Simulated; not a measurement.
Consider the hydrogenolysis of a C–N bond: `NC(N)(O)O` + H₂ → `NC(O)O` + NH₃.

Calculated with an electronic-structure code (gas phase, PBE0-D4/def2-TZVP geometries, no zero-point term in ΔE). CBS: MP2 limit from def2 TZ/QZ plus the TZ coupled-cluster correction, frozen cores. This one scheme is used for every species. Each species was taken in one conformer, which may not be the lowest.

```json
{"species": "`NC(N)(O)O`", "HF/def2-QZVPP energy (Eh)": "-300.14065"}
{"species": "H₂", "HF/def2-QZVPP energy (Eh)": "-1.13348"}
{"species": "`NC(O)O`", "HF/def2-QZVPP energy (Eh)": "-245.07538"}
{"species": "NH₃", "HF/def2-QZVPP energy (Eh)": "-56.22439"}
```

(1) Work out ΔE.

(2) What do rigid-rotor, harmonic-oscillator terms from PBE0-D4/def2-TZVP frequencies (298.15 K, 1 bar) make of the CCSD(T)/CBS value? (Best estimate.)

Largest T1 diagnostic among the species: 0.011.

## Answers

(1) ΔE = (-245.07538) + (-56.22439) − (-300.14065) − (-1.13348) = -0.02564 Eh = -0.70 eV. CCSD(T)/CBS gives -0.53 eV.

(2) The calculation gave: ΔZPE = +0.19 eV, ΔH = -0.35 eV, ΔS = 49 J/(mol·K), ΔG = -0.50 eV.

In def2-TZVPP, CCSD(T) changes the Hartree–Fock value by +0.17 eV (the triples alone add +0.05 eV) and MP2 changes it by +0.19 eV. The D4 term adds +0.09 eV with B3LYP and +0.05 eV with PBE0; it sums over pairs of atoms, weighted by their polarisabilities, and B3LYP, whose exchange is more repulsive, gets the larger term. At CCSD(T), def2-SVP lies +0.22 eV from the extrapolated value and def2-TZVPP +0.02 eV.

B3LYP here is the variant with VWN-RPA as its local correlation; programs differ in this.

Wall-clock times of runs on species here (2 to 11 atoms): PBE0-D4/def2-TZVPP single point (4 runs), 0.05 to 2.2 s each on 2 to 4 threads; CCSD(T)/def2-QZVPP single point (2 runs), 0.15 to 10 s each on 2 threads; MP2/def2-QZVPP single point (2 runs), 16 to 19 s each on 2 to 4 threads; PBE0-D4/def2-TZVP vibrational analysis (4 runs), 0.15 to 99 s each on 2 to 4 threads. They ran on AMD EPYC 7R13 or Arm Neoverse V2 (where recorded). Some hosts were shared, so the times are rough. The program was a development build.
